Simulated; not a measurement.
Input file for the program: R-r2SCAN/def2-TZVPPD on H2O (SMILES O) with ghost functions, monomers drawn apart or pushed together. Files ending in .json are basis or fitting sets from the Basis Set Exchange.

Input:
```yaml
crystal:
  periodic: [false, false, false]
  atoms:
    - {symbol: O, position_ang: [0.36048348, -0.03780729, 0.39010603]}
    - {symbol: H, position_ang: [-0.06909815, 0.59331809, -0.19604100]}
    - {symbol: H, position_ang: [0.40219371, -0.86639545, -0.09790964]}
basis:
  gaussian:
    orbitals: def2-TZVPPD.json
    ghost_atoms:
      - {symbol: O, position_ang: [0.31628827, -1.06703724, 4.31128606]}
      - {symbol: C, position_ang: [-0.03134845, 0.03675501, 4.23491097]}
      - {symbol: O, position_ang: [-0.38642495, 1.14029240, 4.20495084]}
hamiltonian:
  xc: {name: r2SCAN}
scf: {lower_state_search: off}
```

Output:

```
WARN dft: RAYON_NUM_THREADS=1 ignored (pool sized by the plan → 1); use --threads N
Functional definition: r2SCAN
these checks for a lower state are left out or cut short: stability, starts, cluster_reference, orbital_swaps, neighbouring_geometries, increment
integrals: 0.07 GiB planned
822 factors; their error is unknown
mean field: 0.60 GiB planned
mean field evaluation 1: about -2074.8382 eV, gradient 5.5e1 eV
mean field evaluation 2: about -2060.5484 eV, gradient 1.0e2 eV
mean field evaluation 4: about -2079.6464 eV, gradient 8.4e-1 eV
mean field evaluation 8: about -2079.6436 eV, gradient 2.3e-1 eV
mean field -2079.64367247 eV, -76.4254953303 hartree, gradient 5.0e-6 eV, S^2 0.000000; 0 other end points of the search recorded, 0 dependent functions left out
reference -2079.64368582 eV, -76.4254958208 hartree; 5, 5 occupied and 186, 186 virtual orbitals, 822 factors
Total energy: -2079.64368582 eV, -76.4254958208 hartree
Checks for a lower state left out: stability, starts, cluster_reference, orbital_swaps, neighbouring_geometries, increment
```

The run converged.

Cost: around 2.5 core-seconds (rough).
